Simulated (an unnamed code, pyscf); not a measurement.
`[CH]12[CH]3[CH]1[CH]23` -> `[C]1[CH]2[CH2][CH]12` [singlet], a rearrangement on the singlet surface: C–C, C–H broken, C–H formed. PySCF, gas phase, ωB97X-D3(BJ)/def2-SVP geometries. Wave-function energies: unnamed code, frozen core, RHF or UHF references. In kcal/mol, from the reactant's lowest minimum found.

Cost: rough CPU time of the saddle's run relative to CCSD(T)/cc-pV(D+d)Z, from one job on a shared machine, with the HF step and its search for lower states.

```csv
level,barrier,reaction energy,cost
ωB97X-D3(BJ)/def2-TZVP,36.02,-5.86,–
ωB97M-D3(BJ)/def2-TZVP,34.16,-9.01,–
CCSD(T)/cc-pV(D+d)Z,31.46,-14.71,1
CCSDT(Q)/cc-pV(D+d)Z,?,?,200
CCSD(T)/cc-pV(T+d)Z,33.57,-10.54,11
CCSD(T)/cc-pV(Q+d)Z,?,-9.69,–
```

Problem. Complete the blanks.

Solution. 
- CCSDT(Q)/cc-pV(D+d)Z, barrier: 31.32
- CCSDT(Q)/cc-pV(D+d)Z, reaction energy: -14.95
- CCSD(T)/cc-pV(Q+d)Z, barrier: 33.97

In cc-pV(D+d)Z, going from CCSD(T) to CCSDT(Q) shifts the barrier by -0.13 and the reaction energy by -0.24 kcal/mol. With HF in the quadruple-zeta basis and the correlation energy extrapolated as X⁻³ from X = 3, 4, CCSD(T) gives 34.20 and -9.04; adding the double-zeta shift gives ΔE‡ = 34.07 and ΔE = -9.28 kcal/mol, without core correlation, relativity or geometry relaxation at these levels. cyclic C₄H₄ (SMILES C12C3C1C23) lies 56.94 kcal/mol over its isomer HC≡C–CH=CH₂ (electronic energy, ωB97M-D3(BJ)/def2-TZVP). cyclic C₄H₄ (SMILES [C]1C2CC12) [singlet] lies 47.93 kcal/mol over its isomer HC≡C–CH=CH₂ (electronic energy, ωB97M-D3(BJ)/def2-TZVP). This is the saddle that the search found; another between the same sides may lie lower.
